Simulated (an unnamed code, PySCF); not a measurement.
Process, species as SMILES: CNC → CCN
Structures are relaxed separately at B3LYP-D3(BJ)/def2-TZVP in the unnamed code, one conformer each, not searched for the lowest.

Wanted: isomerisation energy (enthalpy at 298 K, with B3LYP-D3(BJ) rigid-rotor harmonic-oscillator terms from PySCF), in kcal/mol. Cores are frozen in the correlated levels unless marked. No spin-orbit coupling. No relativistic terms. CBS marks a two-point X^-3 extrapolation of the correlation energy; Hartree-Fock from the larger set. [CCSD(T)-MP2]/basis is that difference in the basis named.

From measured enthalpies of formation at 298 K: -7.5 kcal/mol (CNC -3.8, ATcT 1.112; CCN -11.3, G2/97 table). It holds spin-orbit effects, and any other conformers, which the calculations lack, and core correlation, which the frozen-core levels lack. This is an older compilation, not checked against later work.

| level | program | isomerisation energy (kcal/mol) | error against measurement |
|---|---|---|---|
| HF/aug-cc-pVDZ | unnamed code | -7.6 | -0.1 |
| PBE/def2-TZVPD | unnamed code | -7.4 | 0.1 |
| r2SCAN/def2-TZVPD | unnamed code | -7.6 | -0.1 |
| B3LYP/def2-TZVPD | unnamed code | -7.0 | 0.5 |
| PBE0/def2-TZVPD | unnamed code | -7.5 | 0.0 |
| r2SCANh-D4/def2-TZVPD | unnamed code + dftd4 | -7.6 | -0.1 |
| CAM-B3LYP-D3(BJ)/def2-TZVPD | unnamed code + dftd3 | -7.1 | 0.4 |
| wB97M-V/def2-TZVPD | unnamed code | -7.7 | -0.2 |
| B2PLYP/def2-TZVPD | unnamed code | -7.4 | 0.1 |
| MP2/STO-3G | unnamed code | -1.8 | 5.7 |
| MP2/aug-cc-pVTZ | unnamed code | -8.3 | -0.8 |
| MP2/cc-pwCVTZ | unnamed code | -8.1 | -0.6 |
| RI-MP2/aug-cc-pVQZ | unnamed code | -8.3 | -0.8 |
| RI-MP2/cc-pVTZ | unnamed code | -8.1 | -0.6 |
| RI-MP2/CBS(aug-cc-pVTZ,aug-cc-pVQZ) | unnamed code | -8.3 | -0.8 |
| SCS-MP2/cc-pVDZ | unnamed code | -7.1 | 0.4 |
| SCS-MP2/aug-cc-pVTZ | unnamed code | -7.9 | -0.4 |
| CCSD/cc-pVDZ | unnamed code | -7.2 | 0.3 |
| CCSD/aug-cc-pVTZ | unnamed code | -8.0 | -0.5 |
| CCSD(T)/STO-3G | unnamed code | -1.7 | 5.8 |
| RI-MP2/CBS(aug-cc-pVTZ,aug-cc-pVQZ)+[CCSD(T)-MP2]/aug-cc-pVTZ | unnamed code | -8.1 | -0.6 |
